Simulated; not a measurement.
**Molecular dynamics of CO + H2S**

The input (input.yaml):

```yaml
crystal:
  periodic: [false, false, false]
  atoms:
    - { symbol: S, position_ang: [0.554013, 0.312925, -2.471117] }
    - { symbol: H, position_ang: [-0.225018, -0.693272, -2.049736] }
    - { symbol: H, position_ang: [1.571655, -0.146873, -1.639218] }
    - { symbol: C, position_ang: [-0.052281, -0.793884, 2.91008] }
    - { symbol: O, position_ang: [-0.245699, 0.322481, 3.212612] }
basis:
  gaussian: { orbitals: cc-pVDZ }
hamiltonian:
  xc: pbe
  dispersion: d4
md:
  timestep: 1.0
  n_steps: 166
  ensemble: nve
  temperature: 300.0
  initial_velocities: maxwell_boltzmann
  seed: 3179
scf:
  lower_state_search: "off"
```

Run as:

```bash
$ dft run input.yaml --threads 1 --pin off --max-ram 2048MiB --backend cpu --events-out ev --progress --plain --runs-dir out
```

It goes on from the last frame of an earlier run, with new velocities.

Output, in part (step lines, the closing report, with atoms numbered from 0):

```
md step     0: t =     0.00 fs  T =   300.0 K  F+E_penalty+E_count = -13943.25917139 eV  E_kin = 0.116334 eV  conserved = -13943.14283739 eV  (14 SCF iters)
[... lines left out ...]
Total energy: -13943.27321927 eV, -512.4058397181 hartree
Atom 0 at     0.595239     0.315703    -2.200582 Å, force    -0.197474     0.957683    -0.748818 eV/Å
Atom 1 at     0.187486    -0.742630    -1.496880 Å, force    -0.453960    -0.614696     0.374981 eV/Å
Atom 2 at    -0.673229     0.634005    -2.699995 Å, force     0.649834    -0.341378     0.390212 eV/Å
Atom 3 at    -0.008516    -0.539687     3.316155 Å, force     0.324587    -0.840018     1.246214 eV/Å
Atom 4 at    -0.245719     0.079991     2.397640 Å, force    -0.322987     0.838409    -1.262589 eV/Å
Dipole moment:    -0.248603    -0.070839    -0.019533 e Å
```

The steps, from the saved trajectory:

```tsv
time (fs)	T (K)	potential energy less start (eV)	conserved less start (meV/atom)
0	300	0.000	0.00
5	306	-0.003	-0.10
10	415	-0.046	-0.36
15	226	0.030	0.25
20	275	0.010	0.10
25	394	-0.038	-0.32
30	281	0.007	-0.03
35	361	-0.025	-0.25
40	322	-0.009	-0.03
45	214	0.035	0.28
50	379	-0.032	-0.34
55	357	-0.023	-0.23
60	271	0.011	0.06
65	333	-0.013	-0.08
70	261	0.016	0.21
75	305	-0.003	-0.11
80	388	-0.036	-0.36
85	269	0.013	0.16
90	284	0.007	0.08
95	305	-0.002	0.03
100	288	0.005	0.02
105	384	-0.035	-0.37
110	291	0.004	0.04
115	248	0.021	0.24
120	350	-0.020	-0.17
125	291	0.003	-0.05
130	358	-0.024	-0.25
135	354	-0.022	-0.19
140	209	0.037	0.33
145	350	-0.020	-0.14
150	362	-0.026	-0.32
155	291	0.003	-0.03
160	377	-0.031	-0.20
165	255	0.019	0.19
```

The run went to its last step. The conserved energy stayed within 0.46 meV per atom of its start (net change -0.13 meV per atom), so the integration is sound. A run of 0.17 ps of so small a system gives no equilibrium averages.

The same pairs are bonded in the first frame and the last. Pairs count as bonded within 1.25 times the sum of covalent radii (0.12 Å more for H–H).

Last frame:

```xyz
5
Properties=species:S:1:pos:R:3
S 0.595 0.316 -2.201
H 0.188 -0.743 -1.497
H -0.673 0.634 -2.700
C -0.009 -0.540 3.316
O -0.246 0.080 2.398
```

Run time: 68 s on 1 thread of AMD EPYC 7B13 (Zen 3), with other jobs on the host, peak memory 0.099 GiB.
